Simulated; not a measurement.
Chalcopyrite AgGaS₂, treated with dielectric-dependent PBE hybrid (PAW).

From the output:

```
WARN output.stress: scf.exx.energy_threshold = 1e-6 eV is looser than the 8e-8 eV advised for a stress under a hybrid functional (1e-8 eV for each atom of the …
Crystal: 8 atoms, lattice volume = 170.777 Å³
Basis set: ecut = 460 eV, 3867 PW (Γ), exchange–correlation on 96×96×96 points (8 copies of the dense FFT grid, shifted against one another)
Bands: 53, of which v1, the nominal top of the filled ones, is band 44 counted from 1 (43 counted from 0)
Symmetry: 8 space group operations
Space group: I-42d (ITA 122), of the structure as read, at distance tolerance 5.5e-5 Å
k-points: 30 of 216 (time reversal used)
SCF iter   1: F=—  HF=-26359.482109 eV  |F-HF|=—  |Δ(HF+E_count)|=         —  Δρ=8.86e-4  dr2=8.05e-4
SCF iter   2: F=—  HF=-26359.482869 eV  |F-HF|=—  |Δ(HF+E_count)|=   7.59e-4  Δρ=4.85e-4  dr2=4.39e-4
  ...
Crystal: 8 atoms, lattice volume = 170.777 Å³
Initial density: handed on by an earlier stage of this run
Functional: x = 0.8624455750739906 pbe(κ = 0.804, μ = 0.2195149727645171) + 0.13755442492600947 exact, c = pbe(β = 0.06672455060314922)
Crystal: 8 atoms, lattice volume = 170.777 Å³
SCF iter   4: F=—  HF=-26364.811501 eV  |F-HF|=—  |Δ(HF+E_count)|=   4.94e-9  Δρ=6.78e-7  dr2=8.46e-10
SCF iter   5: F=-26364.811501 eV  HF=-26364.811501 eV  |F-HF|=3.64e-12  |Δ(HF+E_count)|=  2.11e-10  Δρ=9.89e-8  dr2=1.29e-10
SCF 3 converged in 5 iterations: F = -26364.811501 eV  dr2 = 1.29e-10
Free energy (F): -26364.811501 eV
Internal energy: -26364.811501 eV  (E = F + TS)
E sigma→0 (E₀):  -26364.811501 eV
Fermi energy:    7.814062 eV
--- Forces (eV/Å), atoms counted from 1 ---
  atom   1  Ga     0.00000000    -0.00000000     0.00000000
  atom   2  Ga     0.00000000     0.00000000     0.00000000
  atom   3  Ag     0.00000000     0.00000000     0.00000000
  atom   4  Ag     0.00000000    -0.00000000    -0.00000000
  atom   5  S     -0.27760998     0.00000000    -0.00000000
  atom   6  S     -0.00000000     0.27760998    -0.00000000
  atom   7  S      0.27760998    -0.00000000     0.00000000
  atom   8  S     -0.00000000    -0.27760998    -0.00000000
--- Stress (GPa, compression-positive) ---
        1.151557      -0.000000       0.000000
       -0.000000       1.151557       0.000000
        0.000000      -0.000000       1.698951
  P = ⅓ Tr σ = 1.3340 GPa (13.340 kbar)
```

### Question
Write an input file that could have produced this run (the log leaves some choices open).

### Answer
Several could match; the one computed here: 
Input:
```yaml
crystal:
  lattice:
    - [-2.8787, 2.8787, 5.152]
    - [2.8787, -2.8787, 5.152]
    - [2.8787, 2.8787, -5.152]
  atoms:
    - { symbol: Ga, position: [0.5, 0.5, 0.0] }
    - { symbol: Ga, position: [0.25, 0.75, 0.5] }
    - { symbol: Ag, position: [0.0, 0.0, 0.0] }
    - { symbol: Ag, position: [0.75, 0.25, 0.5] }
    - { symbol: S, position: [0.875, 0.8418315375, 0.4668315375] }
    - { symbol: S, position: [0.1581684625, 0.625, 0.0331684625] }
    - { symbol: S, position: [0.375, 0.4081684625, 0.5331684625] }
    - { symbol: S, position: [0.5918315375, 0.125, 0.9668315375] }
  host: atoms
basis:
  ecutwfc: 460
  ecutrho_ratio: 4
  xc_grid: 2
kpoints:
  mp_grid: { grid: [6, 6, 6] }
hamiltonian:
  xc:
    exchange: pbe
    correlation: pbe
    exx: { coeff: inverse_dielectric }
  dispersion: none
  pseudopotentials: { kind: paw }
scf:
  occupations: { method: fermi_dirac, width: 0.01 }
  convergence: { dr2_threshold: 0.0000000008 }
output:
  forces: true
  stress: true
  eigenvalues: true
```

The PAW data were made under PBE.

Note: cell and atoms aren't relaxed at this level (largest force component 0.28 eV/Å, pressure 1.3 GPa).

It cost about 22 core-minutes (a rough figure) of CPU time.
